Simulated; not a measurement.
A run for the program: R-B3LYP/def2-TZVPPD on CH4O (SMILES CO) with ghost functions, monomers drawn apart or pushed together. Files ending in .json are basis or fitting sets from the Basis Set Exchange.

Input:
```yaml
crystal:
  periodic: [false, false, false]
  atoms:
    - {symbol: C, position_ang: [0.20136095, 0.75448819, 2.86050062]}
    - {symbol: O, position_ang: [0.33432365, -0.53482467, 2.25756972]}
    - {symbol: H, position_ang: [-0.78622784, 1.18568831, 2.67722201]}
    - {symbol: H, position_ang: [0.94993746, 1.39307442, 2.39655995]}
    - {symbol: H, position_ang: [0.38919550, 0.71076346, 3.93669492]}
    - {symbol: H, position_ang: [-0.33173338, -1.12426784, 2.62621835]}
basis:
  gaussian:
    orbitals: def2-TZVPPD.json
    ghost_atoms:
      - {symbol: O, position_ang: [-0.11369052, 0.04845715, -0.30979126]}
      - {symbol: H, position_ang: [0.66019627, -0.16211307, -0.84043802]}
      - {symbol: H, position_ang: [0.09777243, -0.25650983, 0.58883937]}
hamiltonian:
  xc: {name: B3LYP}
scf: {lower_state_search: off}
```

Question: Predict the final total energy.

Answer: -115.7805 hartree.
